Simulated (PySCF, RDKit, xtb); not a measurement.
**CH2LiSi+: from the formula to a structure**

Only the formula CH2LiSi+ is given (charge +1). Aim: find the structure of lowest free energy at 600 K, then its properties.

Plan: many cheap relaxations first (GFN2-xTB), then density-functional screening, relaxation at PBE0-D3(BJ)/pcseg-1, vibrations (at GFN2-xTB) and a final energy. The numbers are computed, not measured.

2 further runs of the same task are left out: 2 set aside as unsound or not needed.

**1. Drawing up candidates**

All bonding patterns within simple valence rules are listed by program: one Lewis structure each, at most two rings and one unusual centre or charged pair. O–O, O–halogen and N–halogen bonds and N–N–N chains are not drawn. That gives 5 candidates.

| label | SMILES | spin |
| --- | --- | --- |
| c362 | [Li][Si+]=C | singlet |
| c568 | [Li][CH]=[SiH+] | singlet |
| c860 | [Li][SiH]=[CH+] | singlet |
| c864 | [Li][C+]=[SiH2] | singlet |
| c999 | [Li-]1[CH+][SiH+]1 | singlet |

Candidates are built by distance geometry, with a force field where one applies, in up to four conformers (letters a to d). 16 starts with atoms placed at random are added, to find patterns that the rules miss.

**2. First filter: tight binding**

All 21 starts are relaxed the same way. One of them, c920 (atoms placed at random), in full:

The input, start.xyz:

```xyz
5
c920
C     -0.135670    -0.053550     1.800080
Li    -1.248530    -0.255610    -1.002230
Si     0.697780    -0.995690     0.027680
H      0.882570    -0.354880    -1.754360
H     -1.011960    -0.636310     1.201340
```

On the command line:

```bash
$ xtb start.xyz --gfn 2 --opt --chrg 1
```

The program printed (excerpt; [...] marks lines left out):

```text
* xtb version 6.7.1
[...]
          :  # basis functions                  20          :
[...]
          :  # electrons                        10          :
[...]
          :  Hamiltonian                  GFN2-xTB          :
[...]
          :  net charge                          1          :
          :  unpaired electrons                  0          :
[...]
   *** convergence criteria satisfied after 24 iterations ***
[...]
   *** GEOMETRY OPTIMIZATION CONVERGED AFTER 27 ITERATIONS ***
[...]
   *** convergence criteria satisfied after 3 iterations ***
[...]
         ::                     SUMMARY                     ::
         :::::::::::::::::::::::::::::::::::::::::::::::::::::
         :: total energy              -4.669138595344 Eh    ::
         :: gradient norm              0.000328859852 Eh/a0 ::
         :: HOMO-LUMO gap              2.478024886303 eV    ::
         ::.................................................::
         :: SCC energy                -4.741171128517 Eh    ::
         :: -> isotropic ES            0.115262437466 Eh    ::
         :: -> anisotropic ES         -0.014716927991 Eh    ::
         :: -> anisotropic XC         -0.031448484236 Eh    ::
         :: -> dispersion             -0.001644779964 Eh    ::
         :: repulsion energy           0.072032533172 Eh    ::
         :: add. restraining           0.000000000000 Eh    ::
         :: total charge               1.000000000000 e     ::
         :::::::::::::::::::::::::::::::::::::::::::::::::::::
[...]
         5        2.0000           -0.5006256             -13.6227 (HOMO)
         6                         -0.4095599             -11.1447 (LUMO)
[...]
          | TOTAL ENERGY               -4.669138595344 Eh   |
          | GRADIENT NORM               0.000328859852 Eh/α |
          | HOMO-LUMO GAP               2.478024886303 eV   |
           -------------------------------------------------
[...]
```

**3. Distinct minima at GFN2-xTB**

21 of the 21 relaxations converged; the search merged 17 into others by its test of bonds and energy. 4 distinct structures remain:

| label | start | SMILES after | spin | energy (kcal/mol) |
| --- | --- | --- | --- | --- |
| c362a | drawn | [Li][Si+]=C | singlet | 0.0 |
| c636 | random | [Li]1[CH2][Si]1 ‡ | singlet | 2.8 |
| c389 | random and drawn | [Li][CH]=[SiH+] | singlet | 26.4 |
| c864a | drawn | [Li][C+]=[SiH2] | singlet | 75.4 |

‡ marks the bonded skeleton alone, with all bonds drawn single: no Lewis structure was assigned that passes a check against the bond lengths.

**4. Single points on the low minima**

A choice of the minima (the low ones first, few conformers of a pattern, up to a cap) and the lowest that fell apart get a single point at r2SCAN-D4/def2-SVP on the tight-binding geometry, and one at HF/STO-3G for comparison. Some singlets are also tried as triplets at the same geometry (label ending in t). The first, c362a:

The input, geometry.xyz:

```xyz
5

C     -0.077098    -0.259130     0.235449
Li    -4.057600     0.549935     1.682231
Si    -1.692148     0.069547     0.820622
H      0.414792     0.335748    -0.523389
H      0.526945    -1.080726     0.599718
```

The input, calc.py:

```python
from pyscf import gto, dft

mol = gto.Mole()
mol.atom = 'geometry.xyz'
mol.max_memory = 3720
mol.verbose = 3
mol.charge = 1
mol.basis = 'def2-svp'
mol.build()

mf = dft.RKS(mol, xc='r2scan')
mf = mf.density_fit(auxbasis='def2-universal-jkfit')
mf.grids.level = 3
mf.conv_tol = 1e-09
mf.disp = 'd4'
mf.max_cycle = 100
mf.kernel()
if not mf.converged:
    mf = mf.newton().run(mf.mo_coeff, mf.mo_occ)

e_tot = mf.e_tot
print('Final energy', e_tot)
```

On the command line:

```bash
$ OMP_NUM_THREADS=2 python calc.py
```

The program printed:

```text
converged SCF energy = -335.833217796776
Final energy -335.83321779677595
```

Run time: 2.7 s. Hardware: 2 threads of Arm Neoverse V1, shared host; peak memory 0.27 GiB.

Relative energies in kcal/mol, each column from its lowest structure that stays in one piece:

| label | SMILES | spin | GFN2-xTB | HF/STO-3G | r2SCAN-D4/def2-SVP |
| --- | --- | --- | --- | --- | --- |
| c636 | [Li]1[CH2][Si]1 ‡ | singlet | 2.8 | 0.0 | 0.0 |
| c362a | [Li][Si+]=C | singlet | 0.0 | 28.1 | 8.4 |
| c362at | [Li][Si+]=C | triplet | – | – | 33.9 |
| c389 | [Li][CH]=[SiH+] | singlet | 26.4 | 81.9 | 39.2 |
| c636t | [Li]1[CH2][Si]1 ‡ | triplet | – | – | 45.7 |
| c864a | [Li][C+]=[SiH2] | singlet | 75.4 | 82.3 | 72.2 |
| c389t | [Li][CH]=[SiH+] | triplet | – | – | 80.9 |

‡ marks the bonded skeleton alone, with all bonds drawn single: no Lewis structure was assigned that passes a check against the bond lengths.

[end of part 1 of 3]
